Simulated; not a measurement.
A nudged elastic band was laid between two geometries of CH₄BS (7 atoms, charge 0, multiplicity 2).

Theory: UKS PBE0-D4/def2-SVP.

```
movable images  : 5
climbing image  : yes
spring          : 5.0 eV/Å²
optimiser       : quadratic models (default)
start path      : IDPP
force threshold : 0.05 eV/Å
iteration limit : 60
end points      : relaxed
```

First end point:

```xyz
7
Properties=species:S:1:pos:R:3
C -0.708 0.430 -0.592
B 0.135 0.246 0.663
S 1.381 -1.029 0.832
H -0.615 -0.203 -1.482
H -1.465 1.218 -0.677
H 0.021 0.952 1.637
H 1.250 -1.614 -0.381
```

Last end point:

```xyz
7
Properties=species:S:1:pos:R:3
C -0.857 0.516 -0.733
B 0.111 0.093 0.365
S 1.194 -1.301 0.036
H -0.923 0.013 -1.705
H -1.549 1.356 -0.610
H 0.176 0.653 1.432
H 1.848 -1.329 1.216
```

Task: What changes between the two ends?

Result: No bond is made or broken. The dihedral C1–B2–S3–H7 goes from 0 to -180°.

Task: What energy profile does the band end with?

Result: It converged. The highest image is number 3 of 0 to 6, 73.0 kJ/mol above the first end and 73.4 kJ/mol above the last; the last end lies 0.4 kJ/mol below the first. A vibrational analysis at the climbing image gives one clearly imaginary mode, 659i cm⁻¹: a first-order saddle point.

| image | path coordinate (Å) | energy (kJ/mol) | dihedral C1–B2–S3–H7 (°) |
| --- | --- | --- | --- |
| 0 | 0.00 | 0.0 | 0 |
| 1 | 0.52 | 7.9 | -18 |
| 2 | 1.05 | 45.2 | -56 |
| 3 | 1.57 | 73.0 | -90 |
| 4 | 2.08 | 47.3 | -121 |
| 5 | 2.58 | 13.1 | -152 |
| 6 | 3.09 | -0.4 | -180 |

Task: What is the geometry of the highest image?

Result: 
```xyz
7
Properties=species:S:1:pos:R:3
C -0.489 0.750 -0.686
B 0.073 0.101 0.580
S 1.512 -1.081 0.470
H -0.049 0.574 -1.675
H -1.353 1.426 -0.676
H -0.386 0.377 1.664
H 0.692 -2.146 0.322
```

Task: What are the harmonic wavenumbers there?

Result: 659i, 184, 307, 537, 654, 713, 866, 883, 1057, 1191, 1431, 2617, 2710, 3141, 3247 cm⁻¹.

Run time: 72 s on 1 CPU thread of a shared host.
